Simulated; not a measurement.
C4H⁺. Charge 1, multiplicity 3. Geometry PBE0-D4/def2-TZVP; atoms count from 1.

```xyz
5

C     1.454    0.631    0.104
C     0.523    0.052   -0.721
C     0.305    0.307    0.780
C    -0.647   -0.281   -0.046
H    -1.636   -0.709   -0.117
```

The structure comes from a short search, and lower isomers may exist.

(1) Estimate the Mulliken populations from the PBE0/def2-TZVP orbitals of the program.

(2) Where does the spin sit?

(3) And the Mayer bond orders between heavy atoms (over 0.3)?

Results:

(1) 
| atom | charge (e) | spin (α − β) |
| --- | --- | --- |
| C1 | 0.24 | 1.37 |
| C2 | 0.22 | 0.00 |
| C3 | 0.22 | 0.00 |
| C4 | 0.02 | 0.65 |
| H5 | 0.29 | -0.03 |
Mulliken values depend strongly on the basis.

(2) Summed by element: C 2.03, H -0.03, of 2 unpaired in all. Largest on single atoms: C1 1.37, C4 0.65, H5 -0.03.

(3) C1–C2 1.32 (1.37 Å); C1–C3 1.32 (1.37 Å); C2–C3 0.92 (1.54 Å); C2–C4 1.21 (1.39 Å); C3–C4 1.21 (1.39 Å).
